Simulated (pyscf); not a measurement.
Four-centre exchange: H₃Si–Cl + chlorine (Cl–Cl) → dichlorosilane (Cl–SiH₂–Cl) + hydrogen chloride (HCl)

Gas phase, singlet surface, charge 0. Bonds broken: Si1–H3, Cl6–Cl7. Bonds formed: Si1–Cl6, H3–Cl7. Structures and frequencies: ωB97X-D3(BJ)/def2-SVP in PySCF. MP2 and CC: frozen core, UHF for open shells. ΔMP2 is the change of the MP2 total energy from the triple- to the quadruple-zeta basis.

Transition state (Å):

```xyz
7

Si    -0.0184     0.0475    -0.6774
Cl     0.6101     1.4678     0.6493
H     -1.4225    -0.5789    -0.0677
H     -0.7102     0.7440    -1.8069
H      1.0789    -0.7788    -1.2178
Cl    -0.0315    -1.8887     1.3538
Cl    -2.4133    -1.0939     1.1199
```

One imaginary mode, 2140i cm⁻¹; descent along it reached the two sides named. The product side below is not a fully relaxed minimum: its H–Cl bond is still shorter than in free HCl at the same level.

```csv
bond,change,reactant side (Å),saddle,product side
Si1–H3,breaks,1.485,1.654,3.5
Cl6–Cl7,breaks,2.020,2.522,3.7
Si1–Cl6,forms,3.4,2.8,2.054
H3–Cl7,forms,3.4,1.630,1.256
```

Electronic energies relative to the separated reactants (eV):

```json
[
 {"level": "ωB97X-D3(BJ)/def2-TZVP", "barrier": "3.04", "reaction energy": "-2.83", "reverse barrier": "5.87"},
 {"level": "B3LYP-D3(BJ)/def2-TZVP", "barrier": "2.50", "reaction energy": "-2.66", "reverse barrier": "5.16"},
 {"level": "PBE0-D3(BJ)/def2-TZVP", "barrier": "2.61", "reaction energy": "-2.76", "reverse barrier": "5.37"},
 {"level": "M06-2X/def2-TZVP", "barrier": "2.99", "reaction energy": "-2.76", "reverse barrier": "5.75"},
 {"level": "ωB97M-D3(BJ)/def2-TZVP", "barrier": "2.97", "reaction energy": "-2.77", "reverse barrier": "5.75"},
 {"level": "HF/def2-TZVP", "barrier": "4.38", "reaction energy": "-2.88", "reverse barrier": "7.26"},
 {"level": "MP2/def2-QZVPP", "barrier": "2.82", "reaction energy": "-2.98", "reverse barrier": "5.80"},
 {"level": "CCSD/def2-TZVPP", "barrier": "3.17", "reaction energy": "-2.85", "reverse barrier": "6.02"},
 {"level": "CCSD(T)/def2-TZVPP", "barrier": "2.73", "reaction energy": "-2.83", "reverse barrier": "5.56"},
 {"level": "CCSD(T)/def2-TZVPP + ΔMP2(QZVPP)", "barrier": "2.71", "reaction energy": "-2.81", "reverse barrier": "5.52"}
]
```

With CCSD(T)/def2-TZVPP + ΔMP2(QZVPP) energies and thermal terms (ideal gas, 1 atm, RRHO with modes under 100 cm⁻¹ raised to 100, one conformer, R ln 2 for chiral ones without a mode under 150 cm⁻¹), in eV:

| T (K) | ΔH‡ | ΔG‡ | ΔH | ΔG |
|---|---|---|---|---|
| 298 | 2.62 | 3.00 | -2.80 | -2.79 |
| 600 | 2.65 | 3.37 | -2.78 | -2.80 |
| 900 | 2.68 | 3.73 | -2.78 | -2.81 |
| 1200 | 2.71 | 4.08 | -2.78 | -2.81 |

The same reactants have a lower exit, to Cl• + Cl• + H₃Si–Cl (no saddle counted: cutting one bond costs +2.55 eV at ωB97M-D3(BJ), against +2.97 eV here). This is the saddle that the search found; another between the same sides may lie lower. A restricted solution here is unstable towards spin polarisation, so biradical character is likely and single-reference numbers are less safe. The CCSD(T) − MP2 part came from the unnamed code, without density fitting, on the same reference. The largest closed-shell T1 diagnostic is 0.031, which may signal static correlation.
